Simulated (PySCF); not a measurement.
**C4H10S2 (diethyl disulfide): levels of theory compared**

Wanted: a comparison of 6 runs (HF/STO-3G, HF/3-21G, BHLYP/6-31G*, CAM-B3LYP/6-31G*, wB97X/6-31G*, SCS-MP2/6-31G*) of C4H10S2 (diethyl disulfide). Input form: a Python script.

Program for the calculation: PySCF 2.14.0.

1 further run of the same task is left out (set aside as unsound or not needed).

### Step 1. The molecule

C4H10S2 has 16 atoms, charge 0, and is taken as a singlet. SMILES: `CCSSCC`. The coordinates come from a GFN2-xTB relaxation. This is one conformer, not always the lowest.

Bond lengths: C1–C2 1.513 Å, C2–S3 1.837 Å, S3–S4 2.025 Å, S4–C5 1.837 Å, C5–C6 1.513 Å, C1–H7 1.088 Å, C1–H8 1.088 Å, C1–H9 1.087 Å, C2–H10 1.090 Å, C2–H11 1.089 Å, C5–H12 1.090 Å, C5–H13 1.088 Å, C6–H14 1.087 Å, C6–H15 1.088 Å, C6–H16 1.088 Å. Some angles: C1–C2–S3 111.8°, C2–S3–S4 102.5°, S3–S4–C5 102.5°, S4–C5–C6 111.8°, C1–C2–H10 111.7°, C1–C2–H11 111.8°, S3–C2–H10 107.7°, S3–C2–H11 104.2°, C2–C1–H7 110.1°, C2–C1–H8 110.3°.

### Step 2. The energy at HF/STO-3G (run 1)

Contents of mol.xyz:

```xyz
16

C     -1.097750     2.421310    -1.006840
C     -1.529070     1.052020    -0.528910
S     -0.509310    -0.282440    -1.272440
S      1.314910     0.055610    -0.459950
C      1.274580    -0.982710     1.054400
C      1.240020    -2.458950     0.723260
H     -1.724360     3.189050    -0.557320
H     -0.062370     2.609150    -0.729650
H     -1.182890     2.487780    -2.088880
H     -1.455360     0.960890     0.554640
H     -2.545350     0.815920    -0.840090
H      0.405960    -0.680230     1.639410
H      2.181550    -0.708550     1.590080
H      2.114600    -2.737320     0.140170
H      1.225450    -3.047370     1.638670
H      0.349380    -2.694180     0.143450
```

Contents of job.py:

```python
from pyscf import gto, scf

system = gto.M(
    atom='mol.xyz',
    basis='sto-3g',
    max_memory=1860,
    verbose=4,
)

mf = scf.RHF(system)
mf.conv_tol = 1e-10
mf.kernel()
if not mf.converged:
    mf = mf.newton().run(mf.mo_coeff, mf.mo_occ)

e_final = mf.e_tot
print('Final energy', e_final)
```

Started as:

```console
$ OMP_NUM_THREADS=1 python job.py
```

The log of the run:

```text
PySCF version 2.14.0

[... 70 lines left out ...]
converged SCF energy = -941.819716566193
Final energy -941.8197165661928
```

Run time: 1.6 s. Hardware: 1 thread of Intel Xeon at 2.70GHz, shared host; peak memory 0.1 GiB.

### Step 3. The energy at HF/3-21G (run 2)

Contents of input.py:

```python
from pyscf import gto, scf

mol = gto.M(
    atom='''
C     -1.097750     2.421310    -1.006840
C     -1.529070     1.052020    -0.528910
S     -0.509310    -0.282440    -1.272440
S      1.314910     0.055610    -0.459950
C      1.274580    -0.982710     1.054400
C      1.240020    -2.458950     0.723260
H     -1.724360     3.189050    -0.557320
H     -0.062370     2.609150    -0.729650
H     -1.182890     2.487780    -2.088880
H     -1.455360     0.960890     0.554640
H     -2.545350     0.815920    -0.840090
H      0.405960    -0.680230     1.639410
H      2.181550    -0.708550     1.590080
H      2.114600    -2.737320     0.140170
H      1.225450    -3.047370     1.638670
H      0.349380    -2.694180     0.143450
''',
    max_memory=1860,
    basis='3-21g',
    charge=0,
    verbose=4,
)

mf = scf.RHF(mol)
mf.conv_tol = 1e-10
mf.kernel()
if not mf.converged:
    mf = mf.newton().run(mf.mo_coeff, mf.mo_occ)

e_tot = mf.e_tot
print(f'total energy: {e_tot:.8f} hartree')
```

Started as:

```console
$ OMP_NUM_THREADS=1 python input.py
```

The log of the run:

```text
PySCF version 2.14.0

[... 70 lines left out ...]
converged SCF energy = -947.53405761582
total energy: -947.53405762 hartree
```

It took 2.5 s on 1 thread of Intel Xeon at 2.70GHz, shared host; peak memory 0.14 GiB.

Runs 3 to 4 aren't shown in full; the table further down has their settings and results.

### Step 4. The energy at wB97X/6-31G(d) (spherical functions) (run 5)

Contents of job.py:

```python
# diethyl disulfide
from pyscf import gto, dft

mol = gto.M(
    atom='''
C       -1.097750       2.421310      -1.006840
C       -1.529070       1.052020      -0.528910
S       -0.509310      -0.282440      -1.272440
S        1.314910       0.055610      -0.459950
C        1.274580      -0.982710       1.054400
C        1.240020      -2.458950       0.723260
H       -1.724360       3.189050      -0.557320
H       -0.062370       2.609150      -0.729650
H       -1.182890       2.487780      -2.088880
H       -1.455360       0.960890       0.554640
H       -2.545350       0.815920      -0.840090
H        0.405960      -0.680230       1.639410
H        2.181550      -0.708550       1.590080
H        2.114600      -2.737320       0.140170
H        1.225450      -3.047370       1.638670
H        0.349380      -2.694180       0.143450
''',
    charge=0,
    basis='6-31g*',
    max_memory=1860,
    verbose=4,
)

mf = dft.RKS(mol)
mf.xc = 'wb97x'
mf.grids.level = 5
mf.conv_tol = 1e-10
mf.kernel()
if not mf.converged:
    mf = mf.newton().run(mf.mo_coeff, mf.mo_occ)

energy = mf.e_tot
print('Final energy', energy)
```

Started as:

```console
$ OMP_NUM_THREADS=1 python job.py
```

The log of the run:

```text
PySCF version 2.14.0

[... 83 lines left out ...]
converged SCF energy = -954.745385265276
Final energy -954.7453852652765
```

Wall time 1.9 min (1 thread of Intel Xeon at 2.70GHz, shared host); peak memory 0.62 GiB.

### Step 5. The energy at SCS-MP2/6-31G(d) (spherical functions) (run 6)

Contents of run.py:

```python
from pyscf import gto, mp

mol = gto.M(
    atom='''
C     -1.097750     2.421310    -1.006840
C     -1.529070     1.052020    -0.528910
S     -0.509310    -0.282440    -1.272440
S      1.314910     0.055610    -0.459950
C      1.274580    -0.982710     1.054400
C      1.240020    -2.458950     0.723260
H     -1.724360     3.189050    -0.557320
H     -0.062370     2.609150    -0.729650
H     -1.182890     2.487780    -2.088880
H     -1.455360     0.960890     0.554640
H     -2.545350     0.815920    -0.840090
H      0.405960    -0.680230     1.639410
H      2.181550    -0.708550     1.590080
H      2.114600    -2.737320     0.140170
H      1.225450    -3.047370     1.638670
H      0.349380    -2.694180     0.143450
''',
    verbose=3,
    spin=0,
    basis='6-31g*',
    max_memory=1860,
)

myscf = mol.RHF()
myscf.conv_tol = 1e-10
myscf.kernel()
if not myscf.converged:
    myscf = myscf.newton().run(myscf.mo_coeff, myscf.mo_occ)

pt = mp.MP2(myscf, frozen=14).run()
etot = myscf.e_tot + 1.2 * pt.e_corr_os + pt.e_corr_ss / 3
print('E(%s) = %.9f' % ('SCS-MP2', etot))
```

Started as:

```console
$ OMP_NUM_THREADS=1 python run.py
```

The log of the run:

```text
converged SCF energy = -952.312954874686
E(RMP2) = -953.077983150335  E_corr = -0.765028275649191
E(SCS-RMP2) = -953.071360271996  E_corr = -0.758405397310503
E(SCS-MP2) = -953.071360272
```

Wall time 6.6 s (1 thread of Intel Xeon at 2.70GHz, shared host); peak memory 0.36 GiB.

### Step 6. All runs side by side

| run | level | integration grid | frozen core orbitals | energy (Eh) | dipole moment (D) of the reference | HOMO energy (eV) | LUMO energy (eV) | wall time |
| --- | --- | --- | --- | --- | --- | --- | --- | --- |
| 1 | HF/STO-3G | – | – | -941.819717 | 1.24 | -6.69 | 9.97 | 1.6 s |
| 2 | HF/3-21G | – | – | -947.534058 | 2.67 | -9.60 | 3.74 | 2.5 s |
| 3 | BHLYP/6-31G* (spherical functions) | 5 | – | -954.680780 | 2.21 | -7.71 | 1.20 | 75 s |
| 4 | CAM-B3LYP/6-31G* (spherical functions) | 5 | – | -954.705593 | 2.19 | -7.91 | 1.27 | 2 min |
| 5 | wB97X/6-31G* (spherical functions) | 5 | – | -954.745385 | 2.25 | -8.99 | 2.25 | 1.9 min |
| 6 | SCS-MP2/6-31G* (spherical functions) | – | 14 | -953.071360 | 2.32 | -9.44 | 3.93 | 6.6 s |

### Step 7. What came out

| quantity | value |
| --- | --- |
| run 6: total energy | -953.07136 Eh |
| run 6: dipole moment (Hartree–Fock density) | 2.32 D |
| run 6: HOMO energy (Hartree–Fock orbitals) | -9.44 eV |
| run 6: LUMO energy (Hartree–Fock orbitals) | 3.93 eV |
| run 6: HOMO–LUMO gap (Hartree–Fock orbitals) | 13.36 eV |
| run 6: correlation energy (14 core orbitals frozen) | -758.4 mEh |

**Reading.** Over runs 1, 2, 3, 4, 5 the dipole moment (its size) runs from 1.24 D (HF/STO-3G) to 2.67 D (HF/3-21G). Over runs 1, 2, 3, 4, 5 the HOMO–LUMO gap runs from 8.91 eV (BHLYP/6-31G*) to 16.67 eV (HF/STO-3G). The two ends differ in method and basis. Totals of different functionals can't be ranked against each other. In run 1 the basis is minimal, so the values are rough. All runs together took 5.3 min, the longest 2 min.
